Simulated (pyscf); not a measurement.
`[CH3][O][SiH3]` → `[SiH2]` [singlet] + `[CH3][OH]`, a 1,1-elimination (singlet surface; O–Si, H–Si broken, H–O formed). Single points on ωB97X-D3(BJ)/def2-SVP structures (PySCF, gas phase). Correlated levels are frozen-core, on RHF or UHF. ΔMP2 is the change of the MP2 total energy from the triple- to the quadruple-zeta basis. Energies in kcal/mol from the reactant's lowest minimum found.

Small-basis levels: PySCF, no dispersion term, spherical d functions. AM1 to PM7: differences of heats of formation from MOPAC. GFN2-xTB: tblite. Cost: rough CPU time at the saddle relative to B3LYP/6-31G*, from one job on a shared machine.

| level | barrier | reaction energy | cost |
|---|---|---|---|
| HF/STO-3G | 109.3 | +84.6 | 0.05 |
| MP2/6-31G* | ? | +80.6 | 0.1 |
| PBE/6-31G* | 67.0 | +76.2 | 1 |
| B3LYP/STO-3G | 77.3 | +95.1 | 0.6 |
| B3LYP/3-21G | 63.4 | +73.4 | 0.7 |
| B3LYP/LANL2DZ | ? | +65.3 | 0.8 |
| B3LYP/6-31G* | 75.8 | +75.6 | 1 |
| B3LYP/6-311+G** | 73.9 | +68.6 | 2 |
| B3LYP/def2-SVP | 73.5 | +73.6 | 1 |
| GFN2-xTB | 86.8 | +88.9 | – |
| AM1 | 73.0 | +68.2 | – |
| PM3 | 76.9 | +82.0 | – |
| CCSD(T)/def2-TZVPP + ΔMP2(QZVPP) | ? | +76.4 | – |

Task: Some entries are withheld; supply them.

Result: 
- MP2/6-31G*, barrier: 79.8
- B3LYP/LANL2DZ, barrier: 67.1
- CCSD(T)/def2-TZVPP + ΔMP2(QZVPP), barrier: 79.0

Against the last row the barrier runs from -15.6 (B3LYP/3-21G) to +30.3 kcal/mol (HF/STO-3G); MP2/6-31G* happens to lie closest here (0.9 kcal/mol apart). At MP2/6-31G*, PBE/6-31G*, B3LYP/STO-3G, B3LYP/3-21G, B3LYP/def2-SVP, GFN2-xTB and PM3 this geometry lies under the separated products. That alone doesn't rule out a barrier, since a bound adduct lies between the saddle and the separated products. CCSD(T)/def2-TZVPP + ΔMP2(QZVPP) has limits of its own. On the product side the descent ends in an adduct with a O–Si contact, 23.9 kcal/mol under the separated species and 23.8 kcal/mol under the saddle at ωB97X-D3(BJ)/def2-TZVP. What is counted as broken (O–Si) persists as a longer contact in the product adduct; parting that adduct is a step of its own. At ωB97X-D3(BJ) the barrier from the zero used here is 81.1 kcal/mol. H₃C–O–SiH₃ lies 23.7 kcal/mol over its isomer H₃C–SiH₂–OH (electronic energy, ωB97M-D3(BJ)). This is the saddle that the search found; another between the same sides may lie lower. The CCSD(T) − MP2 part came from the unnamed code, without density fitting, on the same reference.
